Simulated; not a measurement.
We consider rock-salt SrSe, described by LDA (PAW).

Numerical settings: plane-wave cutoff 520 eV, 10×10×10 k mesh, Fermi–Dirac smearing 0.01 eV, scalar-relativistic PAW data made under PBE.

Properties against volume:

| V (Å³/atom) | P (GPa) | direct gap at Γ (eV) | smallest gap on the k mesh (eV) |
|---|---|---|---|
| 26.964 | 3.53 | 3.321 | 1.740 |
| 27.537 | 2.23 | 3.210 | 1.799 |
| 28.111 | 1.05 | 3.103 | 1.854 |
| 28.685 | 0.00 | 3.001 | 1.905 |
| 29.258 | -0.95 | 2.904 | 1.953 |
| 29.832 | -1.80 | 2.811 | 1.998 |
| 30.406 | -2.57 | 2.721 | 2.040 |

The fundamental gap (1.91 eV at the equilibrium volume, with added k points) lies elsewhere than Γ–Γ.

Spin–orbit coupling is not included.
